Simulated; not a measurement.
Highest harmonic wavenumber: B3LYP/6-31G* against CCSD(T) for 10 period-3 main-group species (cm⁻¹; each level at its own relaxed geometries; where no basis is named, def2-TZVP; correlated levels with the program's default frozen cores; DFT functionals carry a dispersion term only where D3 is named; B3LYP without a tag has the VWN-RPA local term).

```
species                        quantity  B3LYP/6-31G*  CCSD(T)  B3LYP/6-31G* − CCSD(T)
-------------------------  ------------  ------------  -------  ----------------------
CCl2, singlet              highest mode           714      767                     -53
O2S, singlet               highest mode          1338     1373                     -36
BCl, singlet               highest mode           813      846                     -33
chlorine, singlet          highest mode           517      542                     -25
AlCl, singlet              highest mode           457      481                     -24
SiCl2, singlet             highest mode           498      522                     -24
[SOF]+, singlet            highest mode          1380     1388                      -8
F2Si, singlet              highest mode           898      887                     +12
diphosphorus, singlet      highest mode           797      774                     +24
carbonyl sulfide, singlet  highest mode          2130     2090                     +40
```

Over these rows B3LYP/6-31G* lies above CCSD(T) in 3 and below it in 7. Mean signed difference -12.7 cm⁻¹ (median -24.0), mean absolute 27.8 cm⁻¹. Range: -53 (CCl2, singlet) to +40 (carbonyl sulfide, singlet); nearest: [SOF]+, singlet.

Modes are matched by rank, not by symmetry. CCSD(T) is a level with limits of its own, so these are differences from it and not errors. How the rows were picked: each rests on the lowest structure that CCSD(T) found for a species, here main-group singlets alone with hydrogen on one element at most, and only if it has the bonds drawn (isomer and cluster sets apart). 10 such values of this class stand on points that pass the checks (modes over 15 cm⁻¹, clear bonding, no singlet with degenerate open orbitals and, where defined, T1 under 0.022 for singlets or 0.03 for open shells and <S²> within 0.1 of the pure value); d metals and atoms beyond krypton are not taken. For 10 of them B3LYP/6-31G* reaches like points (same bonds, angles within 12°, torsions within 30°, angle sums at three-coordinate atoms within 8°) that pass too. All of them are shown. Differences are taken before rounding.

diphosphorus, singlet, BCl, singlet, F2Si, singlet, [SOF]+, singlet, CCl2, singlet, O2S, singlet, SiCl2, singlet: The log notes that the restricted HF determinant, a minimum among restricted ones, is lowered by spin polarisation, as is common in HF with low-lying triplets, stretched bonds or diradicals.
[SOF]+, singlet: The multiplicity was held at 1; other spin states were not compared, and one may lie lower.
